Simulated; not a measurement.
The same path of CH5N + H4Si (12 atoms, charge 0, multiplicity 1) was run twice with different band settings. Lost on the way: Si1–H2, N6–H12. Made: Si1–N6, H2–H12.

These are results of RKS PBE-D4/def2-SVP, not measurements.

Relaxed end points:

```xyz
12
Properties=species:S:1:pos:R:3
Si 0.288 0.082 -0.133
H 0.666 -0.046 1.316
H 1.599 0.281 -0.875
H -0.525 1.312 -0.427
H -0.305 -1.176 -0.705
N -2.121 -0.267 1.220
H -2.832 -0.565 0.540
C -2.540 0.942 1.921
H -3.497 0.864 2.493
H -1.747 1.251 2.634
H -2.651 1.772 1.192
H -2.002 -1.051 1.875
```

```xyz
12
Properties=species:S:1:pos:R:3
Si -0.449 0.404 -0.468
H -0.257 -1.241 3.468
H 0.345 -0.835 -0.776
H 0.435 1.498 0.068
H -1.040 0.914 -1.767
N -1.601 -0.027 0.777
H -2.006 -0.965 0.712
C -2.481 0.938 1.418
H -2.792 0.587 2.425
H -1.940 1.895 1.568
H -3.408 1.174 0.840
H -0.474 -0.943 2.787
```

Common settings: movable images 9; climbing image yes; spring 5.0 eV/Å²; optimiser quadratic models (default); start path through a guess of the saddle point; force threshold 0.03 eV/Å; end points relaxed.

| run | iteration limit |
| --- | --- |
| 1 | 60 |
| 2 | 6 |

What does each run give, and how far can it be trusted?

Run 1: converged after 32 iterations, highest image 1.572 eV above the first end. The profile has 3 maxima (images 3, 6, 9) with wells between them (images 5, 7): this band takes more than one step, which may be the mechanism or a detour left from its start path. Neighbouring images differ by up to 1.5 eV, so the band resolves the path poorly. A vibrational analysis at the climbing image gives one clearly imaginary mode, 1215i cm⁻¹: a first-order saddle point.
Run 2: not converged after 6 iterations, highest image 1.880 eV above the first end. The band didn't meet its force threshold, so its energies are provisional: the largest band force was still 1.42 eV/Å, and over the last iterations the top moved between 1.80 and 2.11 eV.
The orbitals stay closed-shell, which can raise the energy where a bond breaks towards radicals; this wasn't checked here.

Cost: 5 timed runs behind this (1 unconverged or failed) lasted 21 s to 7.2 min of wall time each (median 71 s), on 2 threads of Intel Xeon Platinum 8259CL (Skylake/Cascade Lake). Of these: PBE-D4/def2-SVP relaxation (2 runs, 12 atoms), 21 to 30 s each; PBE-D4/def2-SVP vibrational analysis, 71 s; PBE-D4/def2-SVP path search (12 atoms), 7.2 min. Launch command: `dft run input.yaml --threads 2 --pin off --max-ram 3072MiB --backend cpu --events-out ev --progress --plain --runs-dir out`. Each time covers all that its run computed. The hosts were shared with other jobs. The program was a development build.
